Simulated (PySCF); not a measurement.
C4H4N (doublet state).
Atom-mapped SMILES: `[N:1]#[C:2][C@@H:3]1[CH:4][CH2:5]1` (hydrogens: H6 on C3; H7 on C4; H8, H9 on C5)

Structure used (GFN2-xTB), in Å, numbered top down from 1:
```xyz
9
C4H4N angstrom
N      2.602   -0.861   -0.084
C      1.602   -0.339    0.111
C      0.358    0.312    0.342
C     -0.847   -0.490    0.617
C     -0.744    0.107   -0.704
H      0.479    1.283    0.821
H     -1.571   -0.426    1.398
H     -1.379    0.944   -0.980
H     -0.487   -0.524   -1.545
```

The calculation used UKS B3LYP, pcH-1 on C H N, non-relativistic, mean-field spin-orbit, GIAO (PySCF 2.14.0). Geometry: GFN2-xTB; no solvent, vibrations or thermal averaging. A GFN2-xTB geometry isn't a minimum of the functional, and hyperfine couplings can be far from their values at a DFT geometry. The SCF solution wasn't tested for stability.

Computed for the main isotopes (class means, splittings of 0.05 mT or more): g = 2.0026; H9 1H +98.8 MHz (3.52 mT); H8 1H +69.7 MHz (2.49 mT); H6 1H +48.4 MHz (1.73 mT); H7 1H -16.2 MHz (0.58 mT); 16 first-order lines, 8.31 mT wide.

What changes when 1H at H7 is replaced by 2H?

At a fixed geometry a is proportional to g_N: 0.85744/5.58569 = 0.1535, so a goes from -16.2 to -2.5 MHz (0.089 mT). The spin goes from 1/2 to 1, so the 1:1 doublet becomes a 1:1:1 triplet. The spectrum then has 24 first-order lines over 7.91 mT.

```csv
offset from centre (mT),relative intensity
-3.96,1
-3.87,1
-3.78,1
-2.23,1
-2.14,1
-2.05,1
-1.47,1
-1.38,1
-1.29,1
-0.43,1
-0.34,1
-0.26,1
+0.26,1
+0.34,1
+0.43,1
+1.29,1
+1.38,1
+1.47,1
+2.05,1
+2.14,1
+2.23,1
+3.78,1
+3.87,1
+3.96,1
```

Give position and intensity of the satellites from 13C at C4.

a = +292.1 MHz, or 10.42 mT in magnitude, and I = 1/2, so to first order each main line has two satellites, at ±5.21 mT. The isotope's abundance is about 1.07 %, shared among 2 lines, so each has 0.54 % of the main line's intensity. At 340 mT second-order shifts move them to lower field by up to 0.08 mT.

Give position and intensity of the satellites from 13C at C2.

a = +48.3 MHz, or 1.72 mT in magnitude, and I = 1/2, so to first order each main line has two satellites, at ±0.86 mT. The isotope's abundance is about 1.07 %, shared among 2 lines, so each has 0.54 % of the main line's intensity.

Hardware: Arm Neoverse V1, one thread, shared host. Cost: 20 s (grids of density and orbitals included), 0.57 GiB resident at most.
